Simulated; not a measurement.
Debugging a ranking of conformers of C₅H₉ (charge +1), SMILES C=C[CH+]CC (the Python package of the program (0.2.0)).

Script `conformers_c5h9.py`:
```python
import dft as az
from rdkit import Chem
from rdkit.Chem import AllChem

rd = Chem.AddHs(Chem.MolFromSmiles("C=C[CH+]CC"))
ids = list(AllChem.EmbedMultipleConfs(rd, numConfs=20, randomSeed=70, pruneRmsThresh=0.4))
field = [energy for _, energy in AllChem.MMFFOptimizeMoleculeConfs(rd)]
distinct = {round(e, 2): i for i, e in zip(ids, field)}
chosen = sorted(distinct.items())[:4]
found = []
for force_field, index in chosen:
    system = az.Crystal.molecule()
    for atom, xyz in zip(rd.GetAtoms(), rd.GetConformer(index).GetPositions()):
        system = system.atom(atom.GetSymbol(), xyz.round(5).tolist())
    calculation = (
        system.calculation()
        .basis(gaussian="def2-SVP")
        .functional("B3LYP")
        .charge(1)
        .stress()
    )
    found.append(calculation.run().report["free_energy_ev"])
print("conformer   MMFF (kcal/mol)   this level (kJ/mol)")
for (force_field, index), e in zip(chosen, found):
    print(f"{index:9d} {force_field - chosen[0][0]:17.2f} {96.485332 * (e - min(found)):17.3f}")
```

`python conformers_c5h9.py` gives:
```text
Traceback (most recent call last):
  File "conformers_c5h9.py", line 22, in <module>
    found.append(calculation.run().report["free_energy_ev"])
                 ~~~~~~~~~~~~~~~^^
  ...
dft.RefusalError: invalid value for `basis.gaussian`: such a run doesn't read output.stress; remove what it names
```
(Library frames cut from the traceback.)

Why does it end like this?

The fault: a molecule has no stress. The change:

```diff
--- before
+++ after
@@ -19,3 +19,2 @@
         .charge(1)
-        .stress()
     )
```

The mended script runs so:

```console
$ python conformers_c5h9.py
conformer   MMFF (kcal/mol)   this level (kJ/mol)
        4              0.00             0.000
        5              0.57            15.077
```

Caveats:
- The conformers keep their force-field geometries.
- b3lyp holds the VWN-RPA fit, as in Gaussian; the form of ORCA and Turbomole is b3lyp5.
- The whole script took 3.6 s on 1 thread of AMD EPYC 9B45 (Zen 5), on a shared host, peak memory 0.3 GiB.
